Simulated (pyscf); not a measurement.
[O=Nb(Cl)–Cl]• (SMILES [O]=[Nb]([Cl])[Cl]) + H₂O (SMILES O) → [HO–Nb(OH)(Cl)–Cl]• (SMILES [OH][Nb]([OH])([Cl])[Cl]), an addition across a multiple bond or ene-type step (doublet surface; H–O broken, H–O, Nb–O formed). Single points on ωB97X-D3(BJ)/def2-SVP structures (PySCF, gas phase). Energies in kJ/mol from the separated reactants.

Small-basis levels: PySCF, no dispersion term, spherical d functions. AM1 to PM7: differences of heats of formation from MOPAC, which are fitted to 298 K values and so differ in kind from electronic energies by zero-point and thermal terms. GFN2-xTB: tblite. Open shells are spin-unrestricted. 

```json
[
 {"level": "HF/6-31G*+LANL2DZ", "barrier": "44.6", "reaction energy": "-167.0"},
 {"level": "MP2/6-31G*+LANL2DZ", "barrier": "42.5", "reaction energy": "-104.3"},
 {"level": "SVWN5/6-31G*+LANL2DZ", "barrier": "-70.6", "reaction energy": "-193.1"},
 {"level": "BP86/6-31G*+LANL2DZ", "barrier": "(withheld)", "reaction energy": "-141.7"},
 {"level": "B3LYP/LANL2DZ", "barrier": "0.3", "reaction energy": "-187.0"},
 {"level": "B3LYP/6-311+G**+LANL2DZ", "barrier": "33.6", "reaction energy": "-136.0"},
 {"level": "PBE/def2-SVP", "barrier": "-23.7", "reaction energy": "-151.2"},
 {"level": "GFN2-xTB", "barrier": "(withheld)", "reaction energy": "-62.2"},
 {"level": "PM6", "barrier": "58.7", "reaction energy": "-155.5"},
 {"level": "ωB97M-D3(BJ)/def2-TZVP", "barrier": "(withheld)", "reaction energy": "-149.8"}
]
```

Fill in the missing entries.


- BP86/6-31G*+LANL2DZ, barrier: -6.2
- GFN2-xTB, barrier: 69.9
- ωB97M-D3(BJ)/def2-TZVP, barrier: 9.8

Against the last row the barrier runs from -80.4 (SVWN5/6-31G*+LANL2DZ) to +60.1 kJ/mol (GFN2-xTB). At SVWN5/6-31G*+LANL2DZ, BP86/6-31G*+LANL2DZ, PBE/def2-SVP this geometry lies under the separated reactants. That alone doesn't mean that the step has no barrier, since an adduct forms first and the step climbs from there. Each entry is a single point on another level's saddle. ωB97M-D3(BJ)/def2-TZVP has limits of its own. On the reactant side the descent ends in an adduct with a Nb–O contact, 117.5 kJ/mol under the separated species and 119.1 kJ/mol under the saddle at ωB97X-D3(BJ)/def2-TZVP. What is counted as formed (Nb–O) is already present as a longer contact in the reactant adduct; forming that adduct is a step of its own. At the saddle there is also a short H–Nb contact that neither side keeps. This is the saddle that the search found; another between the same sides may lie lower. Open-shell species with a d-block atom are single-reference here; other states, and whether the spin sits on metal or ligand, were not checked. In the def2 sets elements past Kr carry core potentials, without spin-orbit coupling.
